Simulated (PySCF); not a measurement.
# NO+ (nitrosonium) at CCSDT/STO-6G

Aim: the vertical singlet–triplet gap of NO+ (nitrosonium) at CCSDT/STO-6G, from 2 runs. Input form: a Python script.

The results are computed with PySCF 2.14.0.

26 further runs of the same task are left out: 13 that didn't finish, 13 set aside as unsound or not needed.

## Step 1: Starting point

The species is NO+ (2 atoms), meant as a singlet with charge +1. SMILES: `N#[O+]`. Geometry: the measured bond length.

Bond lengths: N1–O2 1.063 Å.

## Step 2: A single-point energy at CCSDT/STO-6G

Input file job.py:

```python
from pyscf import gto, scf, cc

molecule = gto.M(
    atom='''
N      0.000000     0.000000     0.000000
O      0.000000     0.000000     1.063220
''',
    verbose=3,
    max_memory=1860,
    charge=1,
    spin=0,
    basis='sto-6g',
)

mf = scf.RHF(molecule)
mf.conv_tol = 1e-10
mf.kernel()
if not mf.converged:
    mf = mf.newton().run(mf.mo_coeff, mf.mo_occ)

mycc = cc.CCSDT(mf, frozen=2)
mycc.kernel()
energy = mycc.e_tot
print('E = %.10f Eh' % energy)
```

Run with:

```bash
$ OMP_NUM_THREADS=1 python job.py
```

What it wrote:

```text
converged SCF energy = -128.40771956837
_make_eris_incore_RCCSDT

WARN: A large `blksize` is being used, which may cause large memory consumption
      for storing contraction intermediates. If memory is sufficient, consider using
      `pyscf.cc.rccsdt_highm.RCCSDT` instead.

WARN: A large `blksize_oovv` is being used, which may cause large memory consumption
      for storing contraction intermediates. If memory is sufficient, consider using
      `pyscf.cc.rccsdt_highm.RCCSDT` instead.

WARN: A large `blksize_oooo` is being used, which may cause large memory consumption
      for storing contraction intermediates. If memory is sufficient, consider using
      `pyscf.cc.rccsdt_highm.RCCSDT` instead.

RCCSDT converged
E(RCCSDT) = -128.5784889549227   E_corr = -0.1707693865526569
E_corr(same-spin) = -0.0331041584892292
E_corr(oppo-spin) = -0.137665228063428
E = -128.5784889549 Eh
```

Run time: 0.87 s. Hardware: 1 thread of Arm Neoverse V1, shared host; peak memory 0.1 GiB.

## Step 3: The triplet at the same level

Input file job.py:

```python
from pyscf import gto, cc

mol = gto.Mole()
mol.atom = [
    ('N', (0.000000, 0.000000, 0.000000)),
    ('O', (0.000000, 0.000000, 1.063220)),
]
mol.charge = 1
mol.spin = 2
mol.basis = 'sto-6g'
mol.max_memory = 1860
mol.verbose = 3
mol.build()

calc0 = mol.UHF()
calc0.conv_tol = 1e-10
calc0.kernel()
if not calc0.converged:
    calc0 = calc0.newton().run(calc0.mo_coeff, calc0.mo_occ)

mycc = cc.CCSDT(calc0, frozen=2)
mycc.kernel()
e_final = mycc.e_tot
print('E = %.10f Eh' % e_final)
```

Run with:

```bash
$ OMP_NUM_THREADS=1 python job.py
```

What it wrote:

```text
WARN: HOMO 0.0733012533303682 >= LUMO -0.440703736159126

converged SCF energy = -128.183601412168  <S^2> = 2.2203887  2S+1 = 3.143494
_make_eris_incore_UCCSDT

WARN: A large `blksize_v_aaa` is being used, which may cause large memory consumption
      for storing contraction intermediates. If memory is sufficient, consider using
      `pyscf.cc.uccsdt_highm.UCCSDT` instead.

WARN: A large `blksize_v_aab` is being used, which may cause large memory consumption
      for storing contraction intermediates. If memory is sufficient, consider using
      `pyscf.cc.uccsdt_highm.UCCSDT` instead.

UCCSDT converged
E(UCCSDT) = -128.3079272061708   E_corr = -0.1243257940028485
E_corr(same-spin) = -0.0225306353864663
E_corr(oppo-spin) = -0.101795158616382
E = -128.3079272062 Eh
```

Wall time 1.1 s (1 thread of Arm Neoverse V1, shared host); peak memory 0.12 GiB.

## Step 4: Summary of results

Level: CCSDT/STO-6G, 2 core orbitals frozen.

| quantity | value |
| --- | --- |
| singlet: total energy | -128.57849 Eh |
| singlet: HOMO energy (Hartree–Fock orbitals) | -30.71 eV |
| singlet: LUMO energy (Hartree–Fock orbitals) | -8.29 eV |
| singlet: HOMO–LUMO gap (Hartree–Fock orbitals) | 22.42 eV |
| singlet: correlation energy (2 core orbitals frozen) | -170.8 mEh |
| singlet: T1 diagnostic | 0.010 |
| triplet: total energy | -128.30793 Eh |
| triplet: HOMO energy (Hartree–Fock orbitals) (highest over α and β) | -23.62 eV |
| triplet: LUMO energy (Hartree–Fock orbitals) (lowest over α and β) | -13.39 eV |
| triplet: correlation energy (2 core orbitals frozen) | -124.3 mEh |
| triplet: ⟨S²⟩ of the reference determinant | 2.220 |
| triplet: T1 diagnostic | 0.062 |
| vertical energy of the triplet above the singlet | 7.362 eV |

In words: At this shape the triplet lies 7.36 eV (710 kJ/mol) above the singlet. In a minimal basis such a difference can be off by several eV, whatever the method. ⟨S²⟩ (triplet) is 2.22 where a pure triplet has 2.00: the reference is spin-contaminated. The T1 diagnostic (triplet) of 0.062 is above the customary mark for such species, so a single reference may not serve.
